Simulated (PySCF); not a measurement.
Below is a simulated gas-phase C 1s photoelectron spectrum of `O=C1CC(Cl)C1`.

Every computed line was given a Gaussian of 0.8 eV full width at half maximum and an area set by the number of equivalent atoms; the highest printed point is 100. Method: PySCF 2.14.0, delta-SCF UKS SCAN, pcX-2 on the ionised atom, pcseg-1 elsewhere, spin-free X2C.

binding energy (eV), intensity and a bar:
```
    290.2          0 
    290.3          1 
    290.4          3 #
    290.5          5 ##
    290.6         11 ###
    290.7         19 ######
    290.8         31 #########
    290.9         46 ##############
    291.0         64 ###################
    291.1         81 ########################
    291.2         94 ############################
    291.3        100 ##############################
    291.4         98 #############################
    291.5         87 ##########################
    291.6         72 ######################
    291.7         54 ################
    291.8         39 ############
    291.9         27 ########
    292.0         20 ######
    292.1         18 #####
    292.2         21 ######
    292.3         27 ########
    292.4         35 ##########
    292.5         42 #############
    292.6         48 ##############
    292.7         50 ###############
    292.8         49 ###############
    292.9         44 #############
    293.0         37 ###########
    293.1         32 #########
    293.2         28 ########
    293.3         29 #########
    293.4         32 ##########
    293.5         38 ###########
    293.6         45 #############
    293.7         49 ###############
    293.8         50 ###############
    293.9         47 ##############
    294.0         41 ############
    294.1         32 ##########
    294.2         24 #######
    294.3         16 #####
    294.4         10 ###
    294.5          5 ##
    294.6          3 #
    294.7          1 
    294.8          1 
    294.9          0
```

Problem. How many maxima does the curve show, and how many computed lines lie under it?

Solution. The curve has 3 maxima (at 291.3, 292.7 and 293.8 eV). Under it lie 3 lines from 3 inequivalent carbon sites.

Problem. Decompose the envelope and assign each component. Numbering: `[O:1]=[C:2]1[CH2:3][CH:4]([Cl:5])[CH2:6]1`.

Solution. 
| position (eV) | relative area | line | atoms | environment |
| --- | --- | --- | --- | --- |
| 291.32 | 2 | C 1s | C3/C6 | sp3 carbon next to a carbonyl |
| 292.70 | 1 | C 1s | C4 | sp3 C–Cl carbon |
| 293.78 | 1 | C 1s | C2 | ketone carbonyl carbon |

Lowest listed C 1s: C3/C6, bonded to 2 C and 2 H. Highest, 2.46 eV above it: C2, bonded to O (double bond) and 2 C. The widest gap between neighbouring values is 1.38 eV, between 291.32 and 292.70 eV.

Shake-up satellites, vibrational structure and lifetime widths aren't simulated. The first atom of each set that the bonding makes equivalent was ionised and stands for the set. Geometry: GFN2-xTB; no solvent, vibrations or thermal averaging.

The PySCF run behind this (11 atoms in its input) took 44 s of wall time on one thread (processor not recorded).
